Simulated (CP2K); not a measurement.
# C3H7Cl (1-chloropropane) at RM1

Aim: the energy change on altering one bond length of C3H7Cl (1-chloropropane) at RM1, from 2 runs. 

The calculation is run with CP2K 2026.2.

3 further runs of the same task are left out: 2 that didn't finish, 1 set aside as unsound or not needed.

### Step 1. The molecule

The species is C3H7Cl (11 atoms), meant as a singlet with charge 0. As SMILES, `CCCCl`. The shape is that of a PBE0-D4/def2-TZVP optimisation. This is one conformer, not always the lowest.

Bond lengths: C1–C2 1.517 Å, C2–C3 1.511 Å, C3–Cl4 1.790 Å, C1–H5 1.091 Å, C1–H6 1.092 Å, C1–H7 1.094 Å, C2–H8 1.094 Å, C2–H9 1.097 Å, C3–H10 1.089 Å, C3–H11 1.091 Å. Some angles: C1–C2–C3 114.0°, C2–C3–Cl4 112.2°, C1–C2–H8 110.4°, C1–C2–H9 109.9°, C3–C2–H8 109.0°, C3–C2–H9 106.7°, C2–C1–H5 111.0°, C2–C1–H6 111.0°, C2–C1–H7 111.1°, C2–C3–H10 111.6°.

### Step 2. The energy at RM1

The input, molecule.xyz:

```xyz
11

C     -0.811400     1.004000     0.042600
C     -0.136300    -0.246800     0.573600
C      0.973200    -0.768100    -0.310500
Cl     0.367700    -1.319700    -1.901800
H     -1.275800     0.816000    -0.927000
H     -1.588000     1.349300     0.727700
H     -0.090500     1.816700    -0.083200
H     -0.872100    -1.041800     0.726600
H      0.310900    -0.042500     1.554000
H      1.471500    -1.627200     0.136700
H      1.716000     0.003200    -0.518100
```

The input, qs.inp:

```
&GLOBAL
 PROJECT_NAME qs
 RUN_TYPE ENERGY
 PRINT_LEVEL MEDIUM
&END GLOBAL

&FORCE_EVAL
 METHOD QUICKSTEP
 &DFT
  &QS
   METHOD RM1
   EPS_DEFAULT 1.0E-10
   &SE
    &COULOMB
     CUTOFF [angstrom] 50
     RC_RANGE [angstrom] 0
    &END COULOMB
    &EXCHANGE
     CUTOFF [angstrom] 50
     RC_RANGE [angstrom] 0
    &END EXCHANGE
   &END SE
  &END QS
  &POISSON
   PERIODIC NONE
   POISSON_SOLVER ANALYTIC
  &END POISSON
  &SCF
   SCF_GUESS ATOMIC
   EPS_SCF 1.0E-07
   MAX_SCF 150
   ADDED_MOS 4
   &DIAGONALIZATION
    ALGORITHM STANDARD
   &END DIAGONALIZATION
   &MIXING
    METHOD DIRECT_P_MIXING
    ALPHA 0.4
   &END MIXING
  &END SCF
  &PRINT
   &MOMENTS
    PERIODIC F
    REFERENCE COM
    MAX_MOMENT 1
   &END MOMENTS
   &MO ON
    ENERGIES T
    OCCUPATION_NUMBERS T
    NDIGITS 6
    &EACH
     QS_SCF 0
    &END EACH
    ADD_LAST NUMERIC
   &END MO
   &HIRSHFELD OFF
   &END HIRSHFELD
  &END PRINT
 &END DFT
 &SUBSYS
  &CELL
   ABC 15.3 15.4 15.5
   PERIODIC NONE
  &END CELL
  &TOPOLOGY
   COORD_FILE_NAME molecule.xyz
   COORD_FILE_FORMAT XYZ
   &CENTER_COORDINATES
   &END CENTER_COORDINATES
  &END TOPOLOGY
 &END SUBSYS
&END FORCE_EVAL
```

Run with:

```sh
OMP_NUM_THREADS=1 cp2k.psmp -i qs.inp -o qs.out
```

What it wrote, shortened:

```text
CP2K| version string:                                       CP2K version 2026.2
[...]
 GLOBAL| Method name                                                        CP2K
[...]
 GLOBAL| Run type                                                         ENERGY
[...]
                             - Atoms:                                         11
[...]
                             - Spherical basis functions:                     23
[...]
 Number of electrons:                                                         26
[...]
     1 P_Mix/Diag. 0.40E+00    0.0     0.75249366       -25.1929472598 -2.52E+01
[...]
    19 DIIS/Diag.  0.10E-06    0.0     0.00000009       -31.6181609371 -2.77E-13
  *** SCF run converged in    19 steps ***
  Core-core repulsion energy [eV]:                           1723.74455299437909
  Core Hamiltonian energy [eV]:                             -1348.63068637907554
  Two-electron integral energy [eV]:                        -2470.97556142496114
  Electronic energy [eV]:                                   -2584.11846709155634
  Total energy [eV]:                                         -860.37391409717713
  Atomic reference energy [eV]:                               859.10095928182000
  Heat of formation [kcal/mol]:                               -29.35503773318240
[...]
 SE_DIPOLE| Moment [Debye]         -0.50626813      -0.78728709      -2.01021492
 SE_DIPOLE| Derivative [a.u.]       0.00000000       0.00000000       0.00000000
 ENERGY| Total FORCE_EVAL ( QS ) energy [hartree]            -31.618160937077043
[...]
```

Run time: 0.2 s. Hardware: 1 thread of Arm Neoverse V2, shared host.

### Step 3. The distorted shape at the same level

The input, molecule.xyz:

```xyz
11

C     -1.258581     0.799708    -0.937759
C     -0.583481    -0.451092    -0.406759
C      0.526019    -0.972392    -1.290859
Cl    -0.079481    -1.523992    -2.882159
H     -1.722981     0.611708    -1.907359
H     -2.035181     1.145008    -0.252659
H     -0.537681     1.612408    -1.063559
H     -1.319281    -1.246092    -0.253759
H      0.310900    -0.042500     1.554000
H      1.024319    -1.831492    -0.843659
H      1.268819    -0.201092    -1.498459
```

The input, mol.inp:

```
&GLOBAL
  PROJECT_NAME mol
  RUN_TYPE ENERGY
  PRINT_LEVEL MEDIUM
&END GLOBAL
&FORCE_EVAL
  METHOD QS
  &DFT
    ! Quickstep
    &QS
      METHOD RM1
      EPS_DEFAULT 1.0E-10
      &SE
        &COULOMB
          CUTOFF [angstrom] 50
          RC_RANGE [angstrom] 0
        &END COULOMB
        &EXCHANGE
          CUTOFF [angstrom] 50
          RC_RANGE [angstrom] 0
        &END EXCHANGE
      &END SE
    &END QS
    ! isolated system
    &POISSON
      PERIODIC NONE
      POISSON_SOLVER ANALYTIC
    &END POISSON
    ! SCF settings
    &SCF
      SCF_GUESS ATOMIC
      EPS_SCF 1.0E-07
      MAX_SCF 150
      ADDED_MOS 4
      &DIAGONALIZATION
        ALGORITHM STANDARD
      &END DIAGONALIZATION
      &MIXING
        METHOD DIRECT_P_MIXING
        ALPHA 0.4
      &END MIXING
    &END SCF
    &PRINT
      &MOMENTS
        PERIODIC F
        REFERENCE COM
        MAX_MOMENT 1
      &END MOMENTS
      &MO ON
        ENERGIES T
        OCCUPATION_NUMBERS T
        NDIGITS 6
        &EACH
          QS_SCF 0
        &END EACH
        ADD_LAST NUMERIC
      &END MO
      &HIRSHFELD OFF
      &END HIRSHFELD
    &END PRINT
  &END DFT
  ! atoms, cell and kinds
  &SUBSYS
    ! vacuum box
    &CELL
      ABC 15.3 15.4 16.4
      PERIODIC NONE
    &END CELL
    &TOPOLOGY
      COORD_FILE_NAME molecule.xyz
      COORD_FILE_FORMAT XYZ
      &CENTER_COORDINATES
      &END CENTER_COORDINATES
    &END TOPOLOGY
  &END SUBSYS
&END FORCE_EVAL
```

Run with:

```sh
OMP_NUM_THREADS=1 cp2k.psmp -i mol.inp -o mol.out
```

What it wrote, shortened:

```text
CP2K| version string:                                       CP2K version 2026.2
[...]
 GLOBAL| Method name                                                        CP2K
[...]
 GLOBAL| Run type                                                         ENERGY
[...]
                             - Atoms:                                         11
[...]
                             - Spherical basis functions:                     23
[...]
 Number of electrons:                                                         26
[...]
     1 P_Mix/Diag. 0.40E+00    0.0     0.73570117       -25.3403277716 -2.53E+01
[...]
    19 DIIS/Diag.  0.52E-07    0.0     0.00000009       -31.4308143667 -4.26E-14
  *** SCF run converged in    19 steps ***
  Core-core repulsion energy [eV]:                           1680.50179267164481
  Core Hamiltonian energy [eV]:                             -1341.83431565631395
  Two-electron integral energy [eV]:                        -2387.88686334467548
  Electronic energy [eV]:                                   -2535.77774732865146
  Total energy [eV]:                                         -855.27595465700688
  Atomic reference energy [eV]:                               859.10095928182000
  Heat of formation [kcal/mol]:                                88.20670909634062
[...]
 SE_DIPOLE| Moment [Debye]         -0.28109244      -0.81147676      -1.63788762
 SE_DIPOLE| Derivative [a.u.]       0.00000000       0.00000000       0.00000000
 ENERGY| Total FORCE_EVAL ( QS ) energy [hartree]            -31.430814366720902
[...]
```

Run time: 0.2 s. Hardware: 1 thread of Arm Neoverse V2, shared host.

### Step 4. Results

At RM1:

| quantity | value |
| --- | --- |
| first shape: total energy | -31.61816 Eh |
| first shape: dipole moment | 2.22 D |
| first shape: HOMO energy | -10.86 eV |
| first shape: LUMO energy | 0.88 eV |
| first shape: HOMO–LUMO gap | 11.74 eV |
| first shape: heat of formation | -29.4 kcal/mol |
| distorted shape: total energy | -31.43081 Eh |
| distorted shape: dipole moment | 1.85 D |
| distorted shape: HOMO energy | -9.00 eV |
| distorted shape: LUMO energy | -1.02 eV |
| distorted shape: HOMO–LUMO gap | 7.98 eV |
| distorted shape: heat of formation | 88.2 kcal/mol |
| energy change with the C2–H9 bond stretched from 1.097 to 2.193 Å | 5.098 eV |

One bond (distorted shape) is far stretched, which a spin-restricted single reference describes badly. With the C2–H9 bond stretched from 1.097 to 2.193 Å the energy rises by 5.10 eV (492 kJ/mol). The first shape isn't relaxed at this level, so the change isn't measured from a minimum. A restricted reference can't describe the breaking bond well at this length.
